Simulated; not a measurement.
Results of r²SCAN+rVV10 (PAW) for rock-salt NbC.

Input file:

Input:
```yaml
crystal:
  lattice:
    - [0.0, 2.2812646021, 2.2812646021]
    - [2.2812646021, 0.0, 2.2812646021]
    - [2.2812646021, 2.2812646021, 0.0]
  atoms:
    - { symbol: Nb, position: [0.0, 0.0, 0.0] }
    - { symbol: C, position: [0.5, 0.5, 0.5] }
basis:
  ecutwfc: 560
  ecutrho_ratio: 4
  xc_grid: 3
kpoints:
  mp_grid: { grid: [22, 22, 22] }
hamiltonian:
  xc: r2scan
  dispersion: rvv10
  pseudopotentials: { kind: paw }
scf:
  occupations: { method: fermi_dirac, width: 0.05 }
  convergence: { dr2_threshold: 0.0000000002 }
output:
  forces: true
  stress: true
  eigenvalues: true
```

From the output:

```
Crystal: 2 atoms, lattice volume = 23.744 Å³
Basis set: ecut = 560 eV, 725 PW (Γ), exchange–correlation on 75×75×75 points (27 copies of the dense FFT grid, shifted against one another)
Bands: 13, of which v1, the nominal top of the filled ones, is band 9 counted from 1 (8 counted from 0)
Symmetry: 48 space group operations
Space group: Fm-3m (ITA 225), of the structure as read, at distance tolerance 2.9e-5 Å
k-points: 328 of 10648
Functional: x = r2scan, c = r2scan + rvv10(b = 11.95, C = 0.0093); τ floored in thin density (d = 2e-4 eV/Å³)
SCF iter   1: F=—  HF=-4814.958094 eV  |F-HF|=—  |Δ(HF+E_count)|=         —  Δρ=1.51e-2  dr2=7.30e-2  dr2_τ=1.33e-1
SCF iter   2: F=—  HF=-4814.958932 eV  |F-HF|=—  |Δ(HF+E_count)|=   8.39e-4  Δρ=6.02e-3  dr2=5.30e-3  dr2_τ=2.18e-3
  ...
SCF iter   7: F=—  HF=-4814.959769 eV  |F-HF|=—  |Δ(HF+E_count)|=   2.79e-8  Δρ=5.24e-6  dr2=3.05e-9  dr2_τ=1.10e-10
SCF iter   8: F=-4814.959769 eV  HF=-4814.959769 eV  |F-HF|=4.00e-11  |Δ(HF+E_count)|=   2.34e-9  Δρ=8.11e-7  dr2=9.27e-11  dr2_τ=2.30e-12
SCF 1 converged in 8 iterations: F = -4814.959769 eV  dr2 = 9.27e-11
SCF converged after 8 iterations
Free energy (F): -4814.959769 eV
Internal energy: -4814.953232 eV  (E = F + TS)
E sigma→0 (E₀):  -4814.956500 eV
Fermi energy:    17.657724 eV
--- Forces (eV/Å), atoms counted from 1 ---
  atom   1  Nb    -0.00000000     0.00000000    -0.00000000
  atom   2  C      0.00000000    -0.00000000     0.00000000
--- Stress (GPa, compression-positive) ---
      -16.276379      -0.000000      -0.000000
        0.000000     -16.276379       0.000000
        0.000000       0.000000     -16.276379
  P = ⅓ Tr σ = -16.2764 GPa (-162.764 kbar)
```

The cell is one volume of an energy–volume scan, off the minimum.

The PAW data were made under PBE.

Cost on a shared machine: about 17 core-seconds (a rough figure).
